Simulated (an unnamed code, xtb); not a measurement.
## Relaxing a trial structure of C2FS+

The starting geometry of this gas-phase singlet has its atoms placed at random.

```xyz
4

C     0.0411   -0.3373   -0.6168
C    -1.0893    0.4180   -1.4961
F    -0.3580   -1.4348   -0.5275
S     1.8256   -0.2693   -0.5499
```

One run relaxed it with r2SCAN-D4/def2-SVP. What is a likely outcome?

It ends as a structure given below by its coordinates. Distances that change by over a tenth: C1–C2 (1.62 → 1.43 Å). Contacts that close: C2–S4 (3.14 → 1.83 Å).

The energy falls by 3.98 eV over 9 steps:

| step | E − E(last) (eV) |
| --- | --- |
| 1 | 3.978 |
| 2 | 2.476 |
| 3 | 1.604 |
| 4 | 0.785 |
| 5 | 0.102 |
| 6 | 0.005 |
| 7 | 0.000 |
| 8 | 0.000 |
| 9 | 0.000 |

Final geometry (Å):

```xyz
4

C    -0.0638   -0.6560   -0.7214
C    -0.3411    0.5969   -1.3497
F    -0.5267   -1.7463   -0.3295
S     1.3510    0.1819   -0.7897
```

From the same start GFN2-xTB reaches the same bonding as this run.

From so rough a start the end depends on the optimiser's path, so another program may land elsewhere. No frequencies were run, so the end isn't proven a minimum. Run with the unnamed code, 4.2 s on 2 threads of Intel(R) Xeon(R) 6975P-C (Granite Rapids) (shared host).
